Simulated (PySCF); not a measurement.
Gas-phase reaction: 4 (CH3)2SiF2 + (CH3)3Si ⇌ SiHF2 + 4 ethylsilane + 3 CF2

Energies from PySCF (xtb for GFN2), thermal terms from the rigid-rotor harmonic-oscillator model, ideal gas at 1 bar. † marks an energy on the PBE0/def2-TZVP geometry and frequencies; other levels use their own. MP2 and CCSD(T) freeze the core. 6-31G* has spherical d functions here. Open shells (unrestricted): (CH3)3Si (multiplicity 2), SiHF2 (multiplicity 2); the rest are closed-shell singlets. GFN2 has no spin-polarisation term. B3LYP is the form with VWN-RPA correlation. (CH3)3Si, SiHF2: computed as isolated molecules; such fragments, hydroxides, amides, oligomers or adducts are transient or little studied in the gas. MP2 isn't extrapolated to the basis-set limit; its ΔH°(298 K) is 2218.2 kJ in def2-SVP and 2426.7 kJ in def2-TZVPP. CCSD(T) isn't extrapolated to the basis-set limit. The harmonic model lacks anharmonicity and excited electronic states, which grow with temperature; levels with a mode under 35 cm⁻¹ are left out. Internal rotation in (CH3)2SiF2, (CH3)3Si, ethylsilane is treated as a harmonic vibration of one conformer, which makes the entropy rough.

```tsv
level	ΔE electronic, kJ	ΔH°(298 K), kJ	ΔS°(298 K), J/K	ΔG°(2500 K), kJ
B3LYP/6-31G*	2288	2193	498	1051
CCSD(T)/def2-SVP†	2171	2080	497	952
GFN2-xTB	1888	1785	429	786
HF/6-31G*	2256	2165	500	1029
MP2/def2-SVP†	2308	2218	497	1090
PBE0/def2-QZVP†	2420	2330	497	1202
PBE0/def2-TZVP	2398	2308	497	1180
r2SCAN/def2-TZVP†	2450	2360	497	1232
LDA/def2-TZVP†	2467	2376	497	1248
```
ΔH° is lowest at GFN2-xTB and highest at LDA/def2-TZVP†. No reference value is set beside these.
